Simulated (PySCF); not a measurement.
Worked example for methoxyacetonitrile: proton affinity at atom N5

Structure: `COCC#N` (C3H5NO). Atom numbers as in the mapped SMILES `[CH3:1][O:2][CH2:3][C:4]#[N:5]`.

These are calculated values, ωB97X-D3(BJ)/def2-TZVP in PySCF (grid level 2) at geometries from PBE0-D3(BJ)/def2-SVP. Thermal corrections: PBE0-D3(BJ)/def2-SVP frequencies, unscaled, ideal gas at 298.15 K and 1 bar, quasi-RRHO entropy.

Step: `COCC#[NH+]` → `COCC#N` + H⁺.

| species | charge | multiplicity | E / Eh |
| --- | --- | --- | --- |
| `COCC#[NH+]` | 1 | 1 | -247.749982 |
| `COCC#N` | 0 | 1 | -247.442754 |

Thermal terms, products less reactant: Δ(H − E) = -22.97 kJ/mol, Δ(G − E) = -53.09 kJ/mol (the bare proton has no electronic energy, H = 5/2 RT). 1 Eh = 2625.50 kJ/mol.

What are ΔE, ΔH and ΔG of this step?

ΔE = 0.307228 Eh = 806.63 kJ/mol; ΔH = 783.7 kJ/mol; ΔG = 753.5 kJ/mol, all in the gas phase at 298.15 K and 1 bar. The digits show the arithmetic; the method itself can be off by 10 kJ/mol or more.

Timing: 3 timed runs behind this (inputs of 10 to 11 atoms) took 7.1 s to 9.7 min of wall time each, on one thread of Intel Xeon Platinum 8488C. The hosts were shared with other jobs.
